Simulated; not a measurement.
These are frozen-core fic-MRCISD+Q@CASSCF(2e,2o)/cc-pVTZ // PBE0-D3(BJ)/def2-TZVP values and carry that method's errors. The molecule is methylene, CH2, in its lowest singlet state; its ground state is the triplet, which is not computed here.

Input:
```yaml
crystal:
  periodic: [false, false, false]
  atoms:
    - { symbol: C, position_ang: [-0.001458, 0.468792, -0.000001] }
    - { symbol: H, position_ang: [0.862835, -0.231715, -0.000003] }
    - { symbol: H, position_ang: [-0.861377, -0.237076, 0.000003] }
basis:
  gaussian: { orbitals: cc-pVTZ }
correlation:
  method: fic_mrcisd_q
  active_space: { window: { electrons: 2, orbitals: 2 } }
```

Output:

```
Functional definition: HF
324 factors; integrals over basis functions are off by at most 7.7e-4 eV
mean field evaluation 1: about -1057.9627 eV, gradient 9.5e0 eV
mean field evaluation 2: about -1057.9618 eV, gradient 9.5e0 eV
mean field evaluation 4: about -1058.3066 eV, gradient 6.0e-1 eV
mean field evaluation 8: about -1058.3097 eV, gradient 4.8e-4 eV
mean field -1058.30969978 eV, -38.8921641188 hartree, gradient 1.2e-6 eV, S^2 0.000000; 0 other end points of the search recorded, 0 dependent functions left out; unrestricted orbitals would lower it
reference -1058.30969978 eV, -38.8921641188 hartree; 4, 4 occupied and 54, 54 virtual orbitals, 324 factors
state -1058.93293963 eV, -38.9150677608 hartree
contracted CI cycle   1: correlation 0.00000000 eV, 0.0000000000 hartree, residual 1.92e1 eV
contracted CI cycle   2: correlation -3.65227321 eV, -0.1342185649 hartree, residual 3.29e0 eV
contracted CI cycle   3: correlation -3.78056764 eV, -0.1389332982 hartree, residual 9.60e-1 eV
contracted CI cycle   4: correlation -3.79407177 eV, -0.1394295660 hartree, residual 3.58e-1 eV
contracted CI cycle   5: correlation -3.79599490 eV, -0.1395002395 hartree, residual 1.46e-1 eV
contracted CI cycle   6: correlation -3.79634326 eV, -0.1395130416 hartree, residual 6.22e-2 eV
contracted CI cycle   7: correlation -3.79640176 eV, -0.1395151912 hartree, residual 2.34e-2 eV
contracted CI cycle   8: correlation -3.79640879 eV, -0.1395154497 hartree, residual 7.65e-3 eV
contracted CI cycle   9: correlation -3.79640962 eV, -0.1395154803 hartree, residual 2.92e-3 eV
contracted CI cycle  10: correlation -3.79640977 eV, -0.1395154856 hartree, residual 1.34e-3 eV
contracted CI cycle  11: correlation -3.79640980 eV, -0.1395154868 hartree, residual 5.57e-4 eV
state -1058.93293963 eV, -38.9150677608 hartree; corrected -1062.94045795 eV, -39.0623413429 hartree
state -1058.77211582 eV, -38.9091575948 hartree
contracted CI cycle   1: correlation 0.00000000 eV, 0.0000000000 hartree, residual 1.90e1 eV
contracted CI cycle   2: correlation -3.70109532 eV, -0.1360127445 hartree, residual 3.59e0 eV
contracted CI cycle   3: correlation -3.85618486 eV, -0.1417121797 hartree, residual 1.19e0 eV
contracted CI cycle   4: correlation -3.88127054 eV, -0.1426340616 hartree, residual 5.96e-1 eV
contracted CI cycle   5: correlation -3.88875559 eV, -0.1429091322 hartree, residual 3.52e-1 eV
contracted CI cycle   6: correlation -3.89083105 eV, -0.1429854040 hartree, residual 1.62e-1 eV
contracted CI cycle   7: correlation -3.89119561 eV, -0.1429988010 hartree, residual 6.85e-2 eV
contracted CI cycle   8: correlation -3.89125936 eV, -0.1430011440 hartree, residual 2.89e-2 eV
contracted CI cycle   9: correlation -3.89127132 eV, -0.1430015836 hartree, residual 1.14e-2 eV
contracted CI cycle  10: correlation -3.89127322 eV, -0.1430016534 hartree, residual 4.73e-3 eV
contracted CI cycle  11: correlation -3.89127356 eV, -0.1430016657 hartree, residual 2.00e-3 eV
contracted CI cycle  12: correlation -3.89127361 eV, -0.1430016676 hartree, residual 7.49e-4 eV
state -1058.77211582 eV, -38.9091575948 hartree; corrected -1062.93633913 eV, -39.0621899787 hartree
state -1058.93293963 eV, -38.9150677608 hartree; corrected -1062.94045795 eV, -39.0623413429 hartree
2 active orbitals were swapped for others, from the solution at -1058.77211237 eV, -38.9091574679 hartree to that at -1058.93272560 eV, -38.9150598953 hartree; typed "places" are swapped only where nearly empty or full, and so, without "given_window_search", are "orbital_numbers", "shells" and a window whose orbitals a file names under [Active]
Total energy: -1062.94045795 eV, -39.0623413429 hartree
```
